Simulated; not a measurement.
A run for the program: R-CCSD(T)/aug-cc-pVDZ on NH3 (SMILES N) with ghost functions, monomers drawn apart or pushed together.

Input:
```yaml
crystal:
  periodic: [false, false, false]
  atoms:
    - {symbol: N, position_ang: [-0.00671902, -0.27803222, 4.57299389]}
    - {symbol: H, position_ang: [0.26509963, -1.17006362, 4.97082490]}
    - {symbol: H, position_ang: [-0.69619161, 0.12645438, 5.19648686]}
    - {symbol: H, position_ang: [-0.46468688, -0.46626327, 3.68057599]}
basis:
  gaussian:
    orbitals: aug-cc-pVDZ
    ghost_atoms:
      - {symbol: C, position_ang: [1.34113174, 0.26813911, 0.35675519]}
      - {symbol: C, position_ang: [-0.11200590, 0.67681492, 0.17571135]}
      - {symbol: N, position_ang: [-1.00936250, -0.37288460, 0.67884093]}
      - {symbol: H, position_ang: [2.00872561, 1.04834560, -0.01298659]}
      - {symbol: H, position_ang: [1.55868236, 0.09405366, 1.41077718]}
      - {symbol: H, position_ang: [1.56049856, -0.64678918, -0.20126771]}
      - {symbol: H, position_ang: [-0.29811619, 0.92389397, -0.87877364]}
      - {symbol: H, position_ang: [-0.30933724, 1.58158664, 0.75545777]}
      - {symbol: H, position_ang: [-1.97988219, -0.11734085, 0.53728085]}
      - {symbol: H, position_ang: [-0.85528006, -1.23901468, 0.17365517]}
magnetization: {spin_polarized: false}
correlation: {method: ccsd_t, electrons: outside_noble_gas}
scf: {lower_state_search: off}
```

Output:

```
WARN dft: RAYON_NUM_THREADS=1 ignored (pool sized by the plan → 1); use --threads N
Functional definition: HF
these checks for a lower state are left out or cut short: stability, starts, cluster_reference, orbital_swaps, neighbouring_geometries, increment
integrals: 0.62 GiB planned
1445 factors; integrals over basis functions are off by at most 1.0e-3 eV
mean field: 0.39 GiB planned
mean field evaluation 1: about -1527.4400 eV, gradient 3.1e1 eV
mean field evaluation 2: about -1527.4397 eV, gradient 3.1e1 eV
mean field evaluation 4: about -1529.4118 eV, gradient 1.6e0 eV
mean field evaluation 8: about -1529.4235 eV, gradient 6.5e-4 eV
mean field -1529.42346517 eV, -56.2052756646 hartree, gradient 2.7e-6 eV, S^2 0.000000; 0 other end points of the search recorded, 0 dependent functions left out
1 core orbitals not correlated
reference -1529.42346517 eV, -56.2052756646 hartree; 4, 4 occupied and 177, 177 virtual orbitals, 1445 factors
second order -5.43860339 eV of doubles, -0.00000000 eV of singles
coupled cluster: 2.11 GiB planned
cycle   1  -5.69587746 eV  change   -2.6e-1 eV  update   4.4e-2
cycle   2  -5.82215211 eV  change   -1.3e-1 eV  update   1.3e-2
cycle   3  -5.84785768 eV  change   -2.6e-2 eV  update   5.5e-3
cycle   4  -5.84714165 eV  change    7.2e-4 eV  update   1.3e-3
cycle   5  -5.84708339 eV  change    5.8e-5 eV  update   5.1e-4
cycle   6  -5.84710107 eV  change   -1.8e-5 eV  update   1.6e-4
cycle   7  -5.84706042 eV  change    4.1e-5 eV  update   6.6e-5
cycle   8  -5.84704796 eV  change    1.2e-5 eV  update   2.8e-5
cycle   9  -5.84704740 eV  change    5.5e-7 eV  update   1.2e-5
cycle  10  -5.84704645 eV  change    9.5e-7 eV  update   4.1e-6
perturbative correction -0.15010250 eV, -0.0055161652 hartree
Total energy: -1535.42061413 eV, -56.4256668236 hartree
Checks for a lower state left out: stability, starts, cluster_reference, orbital_swaps, neighbouring_geometries, increment
```

The run converged.

Cost: around 21 core-seconds (rough).
